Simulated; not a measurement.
Input file for the program: R-CCSD(T)/aug-cc-pV(T+d)Z on H2S (SMILES S) with ghost functions. Files ending in .json are basis or fitting sets from the Basis Set Exchange.

Input:
```yaml
crystal:
  periodic: [false, false, false]
  atoms:
    - {symbol: S, position_ang: [-1.01864321, 0.17603342, -0.21559395]}
    - {symbol: H, position_ang: [0.06164805, 0.84854057, -0.64360260]}
    - {symbol: H, position_ang: [-0.30103800, -0.53718022, 0.66928767]}
basis:
  gaussian:
    orbitals: aug-cc-pV_T+d_Z.json
    ghost_atoms:
      - {symbol: C, position_ang: [-0.01680679, 0.31774711, 3.50778987]}
      - {symbol: F, position_ang: [0.52163379, -0.74388604, 2.77745260]}
      - {symbol: H, position_ang: [0.80414017, 0.89192888, 3.93736109]}
      - {symbol: H, position_ang: [-0.60481034, 0.93756225, 2.83113148]}
      - {symbol: H, position_ang: [-0.64765985, -0.09133875, 4.29693803]}
magnetization: {spin_polarized: false}
correlation: {method: ccsd_t, electrons: outside_noble_gas}
scf: {lower_state_search: off}
```

Output:

```
WARN dft: RAYON_NUM_THREADS=2 ignored (pool sized by the plan → 2); use --threads N
Functional definition: HF
these checks for a lower state are left out or cut short: stability, starts, cluster_reference, orbital_swaps, neighbouring_geometries, increment
integrals: 1.83 GiB planned
1486 factors; integrals over basis functions are off by at most 8.8e-4 eV
mean field: 0.80 GiB planned
mean field evaluation 1: about -10849.0315 eV, gradient 1.1e1 eV
mean field evaluation 2: about -10849.0329 eV, gradient 1.1e1 eV
mean field evaluation 4: about -10849.5962 eV, gradient 1.4e0 eV
mean field evaluation 8: about -10849.6111 eV, gradient 2.6e-5 eV
mean field -10849.61109719 eV, -398.7158536913 hartree, gradient 2.5e-6 eV, S^2 0.000000; 0 other end points of the search recorded, 0 dependent functions left out
5 core orbitals not correlated
reference -10849.61109719 eV, -398.7158536913 hartree; 4, 4 occupied and 253, 253 virtual orbitals, 1486 factors
second order -5.31754494 eV of doubles, -0.00000000 eV of singles
coupled cluster: 1.88 GiB planned
cycle   1  -5.78881629 eV  change   -4.7e-1 eV  update   5.0e-2
cycle   2  -5.95939393 eV  change   -1.7e-1 eV  update   1.6e-2
cycle   3  -5.97041095 eV  change   -1.1e-2 eV  update   4.3e-3
cycle   4  -5.96944791 eV  change    9.6e-4 eV  update   1.3e-3
cycle   5  -5.96897033 eV  change    4.8e-4 eV  update   3.4e-4
cycle   6  -5.96888314 eV  change    8.7e-5 eV  update   1.2e-4
cycle   7  -5.96888371 eV  change   -5.7e-7 eV  update   3.9e-5
cycle   8  -5.96888472 eV  change   -1.0e-6 eV  update   1.4e-5
cycle   9  -5.96888230 eV  change    2.4e-6 eV  update   4.4e-6
perturbative correction -0.23764190 eV, -0.0087331787 hartree
Total energy: -10855.81762139 eV, -398.9439392487 hartree
Checks for a lower state left out: stability, starts, cluster_reference, orbital_swaps, neighbouring_geometries, increment
```

The run converged.

Cost: around 9 core-minutes (rough).
